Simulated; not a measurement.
System: CaCO3 (R-3c, No. 167). Method: PBEsol-D3(BJ) (PAW).

Settings: plane-wave cutoff 520 eV, 8×8×8 k mesh, Fermi–Dirac smearing 0.01 eV, scalar-relativistic PAW data made under PBE.

Energies at three volumes about the minimum:

| V (Å³/atom) | E − E_lowest (meV/atom) |
|---|---|
| 11.678 | 1.24 |
| 11.917 | 0.00 |
| 12.155 | 1.15 |

Problem. Fit a parabola by hand: where is the minimum, and what is the bulk modulus?

Solution. Slopes: (0.00 − 1.24)/(11.917 − 11.678) = -5.188 and (1.15 − 0.00)/(12.155 − 11.917) = 4.832 meV/Å³. Curvature E″ = 2 × (4.832 − (-5.188))/(12.155 − 11.678) = 42.013 meV/Å⁶. From the middle of the first interval, the slope vanishes at V0 = 11.7975 − (-5.188)/42.013 = 11.921 Å³/atom. B = V0 E″ = 11.921 × 42.013 meV/Å³ × 0.1602 GPa per meV/Å³ = 80.2 GPa. The full Birch–Murnaghan fit to all volumes gives V0 = 11.917 Å³/atom and B0 = 80.2 GPa.

Shape and atoms are relaxed at each volume.

Note: the bulk modulus comes from volumes at which shape and atoms were relaxed.
